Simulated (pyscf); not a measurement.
PySCF, gas phase, ωB97X-D3(BJ)/def2-SVP geometries. MP2 and CC: frozen core, UHF for open shells. ΔMP2 is the change of the MP2 total energy from the triple- to the quadruple-zeta basis.

### Question
What are the homolytic bond dissociation enthalpies (298 K) of H₂B–Br at CCSD(T)/def2-TZVPP + ΔMP2(QZVPP), weakest first?

### Answer
B–H to [HB–Br]• + H•: 434.8 kJ/mol; B–Br to BH₂• + Br•: 463.4 kJ/mol. Ring and multiple bonds, and those that leave no two simple radicals, are not listed. The radicals are drawn with the spin at the cut bond; how far it spreads was not checked. The CCSD(T) − MP2 part came from the unnamed code, without density fitting, on the same reference. The frozen core leaves the outer d or s,p core shells of the metals and heavy elements correlated in the MP2 and CC values, and def2-TZVPP describes them poorly, which can shift differences by a few kcal/mol. Left out: the spin-orbit lowering of Br, which is large for Br, Se, Te and I. Elements up to Kr have no core potential and no relativistic terms here.
